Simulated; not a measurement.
Input file for the program: R-B3LYP/def2-TZVPPD on C2H6 (SMILES CC). Files ending in .json are basis or fitting sets from the Basis Set Exchange.

Input:
```yaml
crystal:
  periodic: [false, false, false]
  atoms:
    - {symbol: C, position_ang: [-0.72826133, -0.11053631, 3.95544174]}
    - {symbol: C, position_ang: [0.75180312, -0.27026166, 4.28909139]}
    - {symbol: H, position_ang: [-1.06961206, -0.89413996, 3.27611892]}
    - {symbol: H, position_ang: [-0.92668334, 0.85110454, 3.47802380]}
    - {symbol: H, position_ang: [-1.34643699, -0.16372294, 4.85373070]}
    - {symbol: H, position_ang: [0.94871659, -1.23124920, 4.76827876]}
    - {symbol: H, position_ang: [1.09185237, 0.51354220, 4.96871608]}
    - {symbol: H, position_ang: [1.36956069, -0.21772359, 3.39081475]}
basis:
  gaussian:
    orbitals: def2-TZVPPD.json
hamiltonian:
  xc: {name: B3LYP}
scf: {lower_state_search: off}
```

The log:

```
WARN dft: RAYON_NUM_THREADS=1 ignored (pool sized by the plan → 1); use --threads N
Functional definition: B3LYP
these checks for a lower state are left out or cut short: stability, starts, cluster_reference, orbital_swaps, neighbouring_geometries, increment
integrals: 0.04 GiB planned
702 factors; their error is unknown
mean field: 0.62 GiB planned
mean field evaluation 1: about -2165.1047 eV, gradient 5.9e1 eV
mean field evaluation 2: about -2159.2399 eV, gradient 7.3e1 eV
mean field evaluation 4: about -2173.2996 eV, gradient 8.2e-1 eV
mean field evaluation 8: about -2173.2735 eV, gradient 6.0e-3 eV
mean field evaluation 16: about -2173.2735 eV, gradient 4.5e-6 eV
mean field -2173.27347971 eV, -79.8663272816 hartree, gradient 4.5e-6 eV, S^2 0.000000; 0 other end points of the search recorded, 0 dependent functions left out
reference -2173.27372239 eV, -79.8663362001 hartree; 9, 9 occupied and 167, 167 virtual orbitals, 702 factors
Total energy: -2173.27372239 eV, -79.8663362001 hartree
Checks for a lower state left out: stability, starts, cluster_reference, orbital_swaps, neighbouring_geometries, increment
```

The calculation finished and met its thresholds.

Cost: roughly 1.4 core-seconds.
